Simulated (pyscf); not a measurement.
# Atom transfer: H₂C=CH–SiH₂• + HCl → H₂C=CH–SiH₂–Cl + H•

Gas phase, doublet surface, charge 0. Bonds broken: H7–Cl10. Bonds formed: Si3–Cl10. Single points on ωB97X-D3(BJ)/def2-SVP structures (PySCF, gas phase).

Transition state (Å):

```xyz
10

C     -0.4523     0.4674    -1.2207
C      0.1481    -0.3238    -0.3221
Si    -0.3028    -0.2343     1.4984
H     -1.2198     1.1932    -0.9245
H     -0.2038     0.4309    -2.2884
H      0.8978    -1.0477    -0.6673
H     -0.4672    -1.8671     1.5598
H      0.8747    -0.1142     2.3987
H     -1.1561     0.9814     1.5829
Cl    -1.8964    -1.4019     2.8074
```

One imaginary mode, 246i cm⁻¹; descent along it reached the two sides named.

```json
[
 {"bond": "H7–Cl10", "change": "breaks", "reactant side (Å)": "1.288", "saddle": "1.953", "product side": "3.5"},
 {"bond": "Si3–Cl10", "change": "forms", "reactant side (Å)": "3.6", "saddle": "2.370", "product side": "2.074"}
]
```

Electronic energies relative to the separated reactants (kcal/mol):

```
level                   barrier  reaction energy  reverse barrier
----------------------  -------  ---------------  ---------------
ωB97X-D3(BJ)/def2-TZVP      7.5             -9.0             16.5
PBE/def2-TZVP               6.0             -2.1              8.1
r²SCAN/def2-TZVP            6.9             -2.5              9.4
B3LYP-D3(BJ)/def2-TZVP      8.0             -2.6             10.6
PBE0-D3(BJ)/def2-TZVP       7.6             -4.9             12.5
M06-2X/def2-TZVP           10.8             -5.8             16.6
ωB97M-D3(BJ)/def2-TZVP      9.8             -6.4             16.2
HF/def2-TZVP               25.4             -7.0             32.3
```

With ωB97M-D3(BJ)/def2-TZVP energies and thermal terms (ideal gas, 1 atm, RRHO with modes under 100 cm⁻¹ raised to 100, one conformer, R ln 2 for chirality counted for the reactant radical only, not for the saddle, which is chiral too), in kcal/mol:

```tsv
T (K)	ΔH‡	ΔG‡	ΔH	ΔG
298	9.7	20.3	-8.1	-4.6
600	9.4	31.3	-7.4	-1.3
900	9.6	42.2	-6.6	+1.7
1200	10.0	53.0	-5.7	+4.3
```

At the saddle there is also a short H–Si contact that neither side keeps. One saddle was located; it need not be the lowest between these sides. The angle at the transferred Cl is 43°: a side-on saddle, likely not the lowest.
